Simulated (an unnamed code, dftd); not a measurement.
Reaction: C2H4Cl2 (SMILES C(Cl)CCl) → C2H4Cl (SMILES [CH2]CCl, doublet) + Cl (doublet) (the C-Cl bond breaks)
Each species at its own B3LYP-D3(BJ)/def2-TZVP minimum (unnamed code), one conformer.

Quantity: bond dissociation energy (enthalpy at 298 K, B3LYP-D3(BJ) rigid-rotor harmonic-oscillator terms), in kJ/mol. UHF or UKS for unpaired electrons; spin-orbit terms are left out. Cores are frozen in correlated methods. Rows without X2C or -DK are non-relativistic. CBS(X,Y): correlation extrapolated as X^-3, Hartree-Fock from the larger set. A bracket is a step between two methods taken in the basis named. Functionals run without relativity, which enters their misses. Double hybrids freeze cores in their MP2 part. 'core' is core correlation in cc-pwCVTZ (1s frozen past Ne), 'X2C' scalar relativity in cc-pVTZ-DK, both at CCSD(T).

Compared with CCSD(T)/CBS(cc-pV(T+d)Z,cc-pV(Q+d)Z) + [CCSDT(Q) - CCSD(T)]/cc-pV(D+d)Z + core + X2C (unnamed code): 355.9 kJ/mol.

Costs are rough ratios of core time, to one figure, on one kind of shared machine, summed over the single points of the molecules; atoms, geometries and frequencies are left out. The first row took roughly 10 core seconds; short runs hold start-up time.

```csv
level,program,cost relative to the first row,difference (kJ/mol)
PBE0/def2-TZVPD,unnamed code,1,-13.1
B3LYP-D3(BJ)/def2-TZVPD,unnamed code + dftd3,1,-24.8
r2SCANh-D4/def2-TZVPD,unnamed code + dftd4,2,-24.3
r2SCANh/def2-TZVPD,unnamed code,2,-25.9
B2PLYP-D3(BJ)/def2-TZVPD,unnamed code + dftd3,2,-16.1
B2PLYP-D4/def2-TZVPD,unnamed code + dftd4,2,-17.1
CCSD(T)/cc-pV(T+d)Z,unnamed code,8,-16.0
```

The dearest row costs roughly 8 times the first. Costs within a factor of two don't rank. The table holds for this case alone.
